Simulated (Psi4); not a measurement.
# C2H2N2S (1,3,4-Thiadiazole) at wB97M-V/def2-SVP

What is the energy change on altering one bond length of C2H2N2S (1,3,4-Thiadiazole) at wB97M-V/def2-SVP? The job is set up through a Python script.

The calculation is run with Psi4 1.11.

1 further run of the same task is left out (set aside as unsound or not needed).

## (1) The structure to begin with

C2H2N2S: 7 atoms, total charge 0, spin state singlet. As SMILES, `c1nncs1`. The shape is that of a PBE0-D4/def2-TZVP optimisation.

Bond lengths: C1–N2 1.295 Å, N2–N3 1.351 Å, N3–C4 1.295 Å, C1–S5 1.712 Å, C4–S5 1.712 Å, C1–H6 1.081 Å, C4–H7 1.081 Å. Angles: C1–N2–N3 112.6°, N2–C1–S5 114.2°, N2–N3–C4 112.6°, N3–C4–S5 114.2°, C1–S5–C4 86.4°, N2–C1–H6 123.1°, S5–C1–H6 122.6°, N3–C4–H7 123.1°, S5–C4–H7 122.6°.

## (2) The energy at wB97M-V/def2-SVP

File c2h2n2s.xyz:

```xyz
7
C2H2N2S
C     -0.441870     0.687030     0.847880
N     -1.253510    -0.118070     0.239750
N     -0.637390    -0.855000    -0.710930
C      0.627200    -0.591640    -0.801710
S      1.175790     0.605040     0.293010
H     -0.754010     1.354990     1.638180
H      1.283780    -1.082350    -1.506180
```

File job.py:

```python
import psi4

psi4.set_memory(2200000000)
psi4.set_num_threads(1)
psi4.set_output_file('run.log', False)

with open('c2h2n2s.xyz') as f:
    atoms = ''.join(f.readlines()[2:])
molecule = psi4.geometry('0 1\n' + atoms + 'symmetry c1\nno_reorient\nno_com')

psi4.set_options(dict(puream=True, e_convergence=1e-09, d_convergence=1e-08, scf_type='pk', dft_radial_points=99, dft_spherical_points=590))

energy_value = psi4.energy("wb97m-v/def2-SVP")
print(f'wb97m-v/def2-SVP energy: {energy_value:.10f} Eh')
for k, v in sorted(psi4.core.scalar_variables().items()):
    print(f'{k:45s} {v:18.10f}')
```

Command:

```sh
$ python job.py
```

run.log:

```text
[...]
  Running in c1 symmetry.
[...]
  Nuclear repulsion =  208.478373458827093
[...]
  Multiplicity = 1
[...]
  Nalpha       = 22
  Nbeta        = 22
[...]
    Number of basis functions: 84
[...]
   @RKS iter   1:  -584.59969303632556   -4.28074e-02   5.44518e-03 DIIS/ADIIS
[...]
   @RKS iter  12:  -584.72068871740089   -1.23919e-11   7.48581e-09 DIIS
[...]
    Orbital Energies [Eh]
    ---------------------
    Doubly Occupied:
       1A    -89.224135     2A    -14.551835     3A    -14.551815
       4A    -10.433076     5A    -10.433029     6A     -8.179443
       7A     -6.093979     8A     -6.090817     9A     -6.088327
      10A     -1.171050    11A     -0.950302    12A     -0.950299
      13A     -0.746002    14A     -0.709027    15A     -0.634841
      16A     -0.565701    17A     -0.537255    18A     -0.536819
      19A     -0.415175    20A     -0.402191    21A     -0.392422
      22A     -0.366694
[...]
  @RKS Final Energy:  -584.72068871740089
   => Energetics <=
    Nuclear Repulsion Energy =            208.4783734588270931
    One-Electron Energy =               -1214.6659483920698221
    Two-Electron Energy =                 459.1468553287670602
    DFT Exchange-Correlation Energy =     -37.8541510195702600
    Empirical Dispersion Energy =           0.0000000000000000
    VV10 Nonlocal Energy =                  0.1741819066451706
    Total Energy =                       -584.7206887174008898
[...]
 Multipole Moments:
 ------------------------------------------------------------------------------------
     Multipole            Electronic (a.u.)      Nuclear  (a.u.)        Total (a.u.)
 ------------------------------------------------------------------------------------
 L = 1.  Multiply by 2.5417464519 to convert [e a0] to [Debye]
 Dipole X            :        -12.4818033           13.6402132            1.1584100
 Dipole Y            :         -6.4225663            7.0186885            0.5961222
 Dipole Z            :         -3.1108015            3.3994661            0.2886646
 Magnitude           :                                                    1.3343922
[...]
```

The script printed:

```text
wb97m-v/def2-SVP energy: -584.7206887174 Eh
CURRENT ENERGY                                   -584.7206887174
CURRENT REFERENCE ENERGY                         -584.7206887174
DD SOLVATION ENERGY                                 0.0000000000
DFT FUNCTIONAL TOTAL ENERGY                      -584.7206887174
DFT TOTAL ENERGY                                 -584.7206887174
DFT VV10 ENERGY                                     0.1741819066
DFT XC ENERGY                                     -37.8541510196
GRID ELECTRONS ALPHA                               21.9999998069
GRID ELECTRONS BETA                                21.9999998069
GRID ELECTRONS TOTAL                               43.9999996138
NUCLEAR REPULSION ENERGY                          208.4783734588
ONE-ELECTRON ENERGY                             -1214.6659483921
PCM POLARIZATION ENERGY                             0.0000000000
PE ENERGY                                           0.0000000000
SCF ITERATION ENERGY                             -584.7206887174
SCF ITERATIONS                                     12.0000000000
SCF TOTAL ENERGY                                 -584.7206887174
TWO-ELECTRON ENERGY                               459.1468553288
XC GRID RADIAL POINTS                              99.0000000000
XC GRID SPHERICAL POINTS                          590.0000000000
XC GRID TOTAL POINTS                           381311.0000000000
```

It took 91 s on 1 thread of Intel Xeon 6975P-C (Granite Rapids), shared host; peak memory 1.4 GiB.

## (3) The distorted shape at the same level

File run.py:

```python
import psi4

psi4.set_memory('2200 MB')
psi4.set_num_threads(1)
psi4.core.set_output_file('c2h2n2s.out', False)

molecule = psi4.geometry("""
C     -0.638865     0.834259     1.059243
N     -1.450505     0.029159     0.451113
N     -0.834385    -0.707771    -0.499567
C      0.430205    -0.444411    -0.590347
S      0.978795     0.752269     0.504373
H     -0.951005     1.502219     1.849543
H      1.283780    -1.082350    -1.506180
symmetry c1
no_reorient
no_com
""")

psi4.set_options({
    'reference': 'rks',
    'puream': True,
    'e_convergence': 1e-09,
    'd_convergence': 1e-08,
    'scf_type': 'pk',
    'dft_radial_points': 99,
    'dft_spherical_points': 590,
})

energy_value, wavefunction = psi4.energy('wb97m-v/def2-SVP', return_wfn=True)
print(f'total energy {energy_value:.8f} hartree = {energy_value * 27.211386:.5f} eV')
for k, v in sorted(psi4.core.scalar_variables().items()):
    print(f'{k:45s} {v:18.10f}')
```

Command:

```sh
$ python run.py
```

c2h2n2s.out:

```text
[...]
  Running in c1 symmetry.
[...]
  Nuclear repulsion =  207.061460813490470
[...]
  Multiplicity = 1
[...]
  Nalpha       = 22
  Nbeta        = 22
[...]
    Number of basis functions: 84
[...]
   @RKS iter   1:  -584.55207937368709   -1.20719e-01   5.63665e-03 ADIIS/DIIS
[...]
   @RKS iter  14:  -584.68220311494713   -5.68434e-13   4.07555e-09 DIIS
[...]
    Orbital Energies [Eh]
    ---------------------
    Doubly Occupied:
       1A    -89.226201     2A    -14.553849     3A    -14.552930
       4A    -10.453914     5A    -10.433752     6A     -8.181275
       7A     -6.095873     8A     -6.092687     9A     -6.090071
      10A     -1.172483    11A     -0.951516    12A     -0.946993
      13A     -0.739695    14A     -0.696255    15A     -0.615881
      16A     -0.566446    17A     -0.537846    18A     -0.504966
      19A     -0.413160    20A     -0.402978    21A     -0.392570
      22A     -0.367361
[...]
  @RKS Final Energy:  -584.68220311494713
   => Energetics <=
    Nuclear Repulsion Energy =            207.0614608134904699
    One-Electron Energy =               -1211.8689178861818618
    Two-Electron Energy =                 457.7327748103717227
    DFT Exchange-Correlation Energy =     -37.7815421341596860
    Empirical Dispersion Energy =           0.0000000000000000
    VV10 Nonlocal Energy =                  0.1740212815321499
    Total Energy =                       -584.6822031149471286
[...]
 Multipole Moments:
 ------------------------------------------------------------------------------------
     Multipole            Electronic (a.u.)      Nuclear  (a.u.)        Total (a.u.)
 ------------------------------------------------------------------------------------
 L = 1.  Multiply by 2.5417464519 to convert [e a0] to [Debye]
 Dipole X            :          3.5261809           -2.3672505            1.1589304
 Dipole Y            :        -18.3869573           18.9822555            0.5952981
 Dipole Z            :        -20.2867955           20.5744480            0.2876525
 Magnitude           :                                                    1.3342577
[...]
```

The script printed:

```text
total energy -584.68220311 hartree = -15910.01312 eV
CURRENT ENERGY                                   -584.6822031149
CURRENT REFERENCE ENERGY                         -584.6822031149
DD SOLVATION ENERGY                                 0.0000000000
DFT FUNCTIONAL TOTAL ENERGY                      -584.6822031149
DFT TOTAL ENERGY                                 -584.6822031149
DFT VV10 ENERGY                                     0.1740212815
DFT XC ENERGY                                     -37.7815421342
GRID ELECTRONS ALPHA                               21.9999998224
GRID ELECTRONS BETA                                21.9999998224
GRID ELECTRONS TOTAL                               43.9999996448
NUCLEAR REPULSION ENERGY                          207.0614608135
ONE-ELECTRON ENERGY                             -1211.8689178862
PCM POLARIZATION ENERGY                             0.0000000000
PE ENERGY                                           0.0000000000
SCF ITERATION ENERGY                             -584.6822031149
SCF ITERATIONS                                     14.0000000000
SCF TOTAL ENERGY                                 -584.6822031149
TWO-ELECTRON ENERGY                               457.7327748104
XC GRID RADIAL POINTS                              99.0000000000
XC GRID SPHERICAL POINTS                          590.0000000000
XC GRID TOTAL POINTS                           381908.0000000000
```

Run time: 1.8 min. Hardware: 1 thread of Intel Xeon 6975P-C (Granite Rapids), shared host; peak memory 1.3 GiB.

## (4) Outcome

Level: wB97M-V/def2-SVP.

| quantity | value |
| --- | --- |
| first shape: total energy | -584.72069 Eh |
| first shape: dipole moment | 3.39 D |
| first shape: HOMO energy | -9.98 eV |
| first shape: LUMO energy | 1.08 eV |
| first shape: HOMO–LUMO gap | 11.06 eV |
| distorted shape: total energy | -584.68220 Eh |
| distorted shape: dipole moment | 3.39 D |
| distorted shape: HOMO energy | -10.00 eV |
| distorted shape: LUMO energy | 1.11 eV |
| distorted shape: HOMO–LUMO gap | 11.10 eV |
| energy change with the C4–H7 bond stretched from 1.081 to 1.405 Å | 1.047 eV |

With the C4–H7 bond stretched from 1.081 to 1.405 Å the energy rises by 1.05 eV (24 kcal/mol). The first shape isn't relaxed at this level, so the change isn't measured from a minimum.
